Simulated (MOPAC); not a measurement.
**A MOPAC job on C4H3NO (SMILES NC#CC#CO)**

Aim: the energy of C4H3NO.

Program for the calculation: MOPAC 23.2.5.

2 further runs of the same task are left out: 1 that didn't finish, 1 set aside as unsound or not needed.

## (1) The molecule

C4H3NO: 9 atoms, total charge 0, spin state singlet. SMILES: `NC#CC#CO`. The shape is that of a GFN2-xTB optimisation.

Bond lengths: N1–C2 1.340 Å, C2–C3 1.209 Å, C3–C4 1.354 Å, C4–C5 1.207 Å, C5–O6 1.308 Å, N1–H7 1.012 Å, N1–H8 1.012 Å, O6–H9 0.965 Å. Angles: N1–C2–C3 175.6°, C2–C3–C4 178.7°, C3–C4–C5 179.0°, C4–C5–O6 177.6°, C2–N1–H7 114.5°, C2–N1–H8 114.4°, C5–O6–H9 111.1°, H7–N1–H8 112.9°.

## (2) The run

Input file job.mop:

```
MULLIK EPS=80 CAMP-KING MINDO3 PL 1SCF ITRY=62 ++
FIELD=(-0.2,0,1.5) NSPA=162 RSOLV=3.0 PM7-TS AUX(PRECISION=6) T=10M THREADS=1


N      1.272420 1    -2.498670 1     0.029250 1
C      0.685170 1    -1.296140 1    -0.038390 1
C      0.133270 1    -0.220390 1    -0.008770 1
C     -0.485340 1     0.983620 1    -0.007280 1
C     -1.045740 1     2.052130 1    -0.023840 1
O     -1.630620 1     3.220300 1    -0.091200 1
H      2.280920 1    -2.479550 1    -0.056050 1
H      0.841990 1    -3.207920 1    -0.550310 1
H     -2.052070 1     3.446630 1     0.746610 1
```

Run with:

```sh
$ mopac job.mop
```

job.out:

```text
MOPAC v23.2.5
PM7-TS CALCULATION RESULTS

 *  PM7-TS     - Calculate barrier height using PM7-TS
 *  FIELD      - AN EXTERNAL ELECTRIC FIELD IS TO BE USED
 *  EPS=80     - USE COSMO IMPLICIT SOLVATION MODEL
 *  RSOLV=  3.000
 *  NSPA=  162
 *  CAMP,KING- THE CAMP-KING CONVERGER TO BE USED
 *  1SCF       - DO 1 SCF AND THEN STOP
 *  THREADS=1  - MULTI-THREADING NOT USED
 *  ITRY=      - DO A MAXIMUM OF    62 ITERATIONS FOR SCF
 *  AUX        - OUTPUT AUXILIARY INFORMATION
 *  MULLIK     - THE MULLIKEN ANALYSIS TO BE PERFORMED
 *  PL         - MONITOR CONVERGENCE IN DENSITY MATRIX

          UNRECOGNIZED KEY-WORDS: (MINDO3)

          IF THESE ARE DEBUG KEYWORDS, ADD THE KEYWORD "DEBUG".
 *
 *  Errors detected in keywords.  Job stopped here to avoid wasting time.
 *

 *                                                                            *
 *     Error and normal termination messages reported in this calculation     *
 *                                                                            *
 * UNRECOGNIZED KEY-WORDS: (MINDO3)                                           *
 * IF THESE ARE DEBUG KEYWORDS, ADD THE KEYWORD "DEBUG".                      *
 * JOB ENDED NORMALLY                                                         *
 *                                                                            *

 TOTAL JOB TIME:             0.00 SECONDS

 == MOPAC DONE ==
```

Run time: 0.02 s. Hardware: 1 thread of Arm Neoverse N1, shared host.

## (3) Diagnosis

The program refused the input.

The telling line is `UNRECOGNIZED KEY-WORDS:`. The cause is that the input text is malformed or holds a word that the program doesn't know.
